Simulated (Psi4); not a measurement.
# UMP2/CBS (density fitting, density fitting for correlation, extrapolation mp2/jun-cc-pv[dt]z) run of C2H3F (SMILES C[C]F)

Aim: the vertical triplet–singlet gap of C2H3F at UMP2/CBS (density fitting, density fitting for correlation, extrapolation mp2/jun-cc-pv[dt]z), from 2 runs. 

Program for the calculation: Psi4 1.11.

5 further runs of the same task are left out: 5 set aside as unsound or not needed.

## 1. Starting point

C2H3F has 6 atoms, charge 0, and is taken as a triplet. SMILES: `C[C]F`. Geometry: relaxed at GFN2-xTB.

Bond lengths: C1–C2 1.456 Å, C2–F3 1.336 Å, C1–H4 1.088 Å, C1–H5 1.099 Å, C1–H6 1.099 Å. Angles: C1–C2–F3 124.9°, C2–C1–H4 109.2°, C2–C1–H5 111.5°, C2–C1–H6 111.4°, H4–C1–H5 108.2°, H4–C1–H6 108.3°, H5–C1–H6 108.3°.

## 2. A single-point energy at UMP2/CBS (density fitting, density fitting for correlation, extrapolation mp2/jun-cc-pv[dt]z)

calc.dat

```
memory 1600 MB

molecule {
  0 3
  C
  C 1 1.455768
  F 2 1.336093 1 124.89231
  H 1 1.087943 2 109.16996 3 -178.64951
  H 1 1.098962 4 108.18358 2 121.50301
  H 1 1.098743 4 108.25512 5 117.1276
  units angstrom
}

set globals {
  reference uhf
  scf_type df
  freeze_core true
}

result = energy("mp2/jun-cc-pv[dt]z")
```

Launch:

```
$ psi4 -i calc.dat -o calc.out -n 1
```

calc.out:

```text
[...]
  Running in c1 symmetry.
[...]
  Nuclear repulsion =   64.916228576862153
[...]
  Multiplicity = 3
[...]
  Nalpha       = 13
  Nbeta        = 11
[...]
    Number of basis functions: 159
[...]
   @DF-UHF iter   1:  -176.78638114171804   -7.31178e-01   2.35234e-03 ADIIS/DIIS
[...]
   @DF-UHF iter  15:  -176.82941909091448   -1.25056e-12   3.69619e-09 DIIS
[...]
   @S^2 Observed:                2.011974891E+00
[...]
    Orbital Energies [Eh]
    ---------------------
    Alpha Occupied:
       1A    -26.330758     2A    -11.338268     3A    -11.258566
       4A     -1.649133     5A     -1.066287     6A     -0.867124
       7A     -0.732333     8A     -0.722954     9A     -0.681219
      10A     -0.601561    11A     -0.580634    12A     -0.457314
      13A     -0.368513
    Alpha Virtual:
      14A      0.068474    15A      0.086579    16A      0.100254
      17A      0.100502    18A      0.127516    19A      0.133902
      20A      0.136162    21A      0.231361    22A      0.266381
      23A      0.283033    24A      0.298469    25A      0.345048
[...]
  @DF-UHF Final Energy:  -176.82941909091448
   => Energetics <=
    Nuclear Repulsion Energy =             64.9162285768621530
    One-Electron Energy =                -371.4410302562470179
    Two-Electron Energy =                 129.6953825884703519
    Total Energy =                       -176.8294190909144845
  UHF NO Occupations:
  HONO-2 :   11  A 1.9970885
  HONO-1 :   12  A 1.0000000
[...]
 Multipole Moments:
 ------------------------------------------------------------------------------------
     Multipole            Electronic (a.u.)      Nuclear  (a.u.)        Total (a.u.)
 ------------------------------------------------------------------------------------
 L = 1.  Multiply by 2.5417464519 to convert [e a0] to [Debye]
 Dipole X            :         -0.0000066            0.0010961            0.0010895
 Dipole Y            :         -1.5359169            1.8982648            0.3623478
 Dipole Z            :          4.8224189           -5.5566768           -0.7342579
 Magnitude           :                                                    0.8187990
[...]
```

It took 7.2 s on 1 thread of AMD EPYC 7B13 (Zen 3), shared host; peak memory 0.29 GiB.

## 3. The singlet, same level

c2h3f.xyz

```xyz
6
C2H3F
C     -0.329570     0.235100    -0.209810
C      0.279200    -0.894820     0.477170
F      1.542650    -0.935780     0.909790
H     -1.370740     0.003860    -0.424550
H      0.177520     0.448790    -1.161080
H     -0.299060     1.142850     0.408490
```

run.py

```python
import psi4

psi4.set_memory('1600 MB')
psi4.set_num_threads(1)
psi4.core.set_output_file('output.dat', False)

with open('c2h3f.xyz') as f:
    atoms = ''.join(f.readlines()[2:])
molecule = psi4.geometry('0 1\n' + atoms + '')

psi4.set_options(dict(reference='uhf', scf_type='df', freeze_core=True))

e = psi4.energy('mp2/jun-cc-pv[dt]z', molecule=molecule)
print('E =', round(e, 9))
```

Launch:

```
$ python run.py
```

output.dat:

```text
[...]
  Running in c1 symmetry.
[...]
  Nuclear repulsion =   64.916227660504276
[...]
  Multiplicity = 1
[...]
  Nalpha       = 12
  Nbeta        = 12
[...]
    Number of basis functions: 159
[...]
   @DF-UHF iter   1:  -176.78087942079446   -7.25676e-01   2.32406e-03 DIIS/ADIIS
[...]
   @DF-UHF iter  13:  -176.80802443862058   -2.53237e-11   9.15333e-09 DIIS
[...]
   @S^2 Observed:                4.973799150E-14
[...]
    Orbital Energies [Eh]
    ---------------------
    Alpha Occupied:
       1A    -26.351639     2A    -11.354742     3A    -11.261772
       4A     -1.658950     5A     -1.058006     6A     -0.851467
       7A     -0.726224     8A     -0.700829     9A     -0.663858
      10A     -0.596637    11A     -0.589659    12A     -0.357105
    Alpha Virtual:
      13A      0.064510    14A      0.071390    15A      0.093655
      16A      0.097643    17A      0.100235    18A      0.134472
      19A      0.138287    20A      0.155843    21A      0.238639
      22A      0.262450    23A      0.283120    24A      0.295858
      25A      0.340582    26A      0.347442    27A      0.368465
[...]
  @DF-UHF Final Energy:  -176.80802443862058
   => Energetics <=
    Nuclear Repulsion Energy =             64.9162276605042763
    One-Electron Energy =                -371.1067284118322505
    Two-Electron Energy =                 129.3824763127074107
    Total Energy =                       -176.8080244386205777
  UHF NO Occupations:
  HONO-2 :   10  A 2.0000000
  HONO-1 :   11  A 2.0000000
[...]
 Multipole Moments:
 ------------------------------------------------------------------------------------
     Multipole            Electronic (a.u.)      Nuclear  (a.u.)        Total (a.u.)
 ------------------------------------------------------------------------------------
 L = 1.  Multiply by 2.5417464519 to convert [e a0] to [Debye]
 Dipole X            :          3.6414517           -3.9588662           -0.3174144
 Dipole Y            :         -2.3702866            3.3567322            0.9864456
 Dipole Z            :          2.2128764           -2.7458695           -0.5329931
 Magnitude           :                                                    1.1652933
[...]
```

The script printed:

```text
E = -177.476049202
```

Wall time 6.6 s (1 thread of AMD EPYC 7B13 (Zen 3), shared host); peak memory 0.29 GiB.

## 4. What came out

At UMP2/CBS (density fitting, density fitting for correlation, extrapolation mp2/jun-cc-pv[dt]z):

| quantity | value |
| --- | --- |
| triplet: total energy | -177.46581 Eh |
| triplet: correlation energy | -584.6 mEh |
| triplet: ⟨S²⟩ of the reference determinant | 2.012 |
| singlet: total energy | -177.47605 Eh |
| singlet: correlation energy | -616.0 mEh |
| vertical energy of the singlet above the triplet | -0.279 eV |

At this shape the singlet lies 0.28 eV (26.9 kJ/mol) below the triplet.
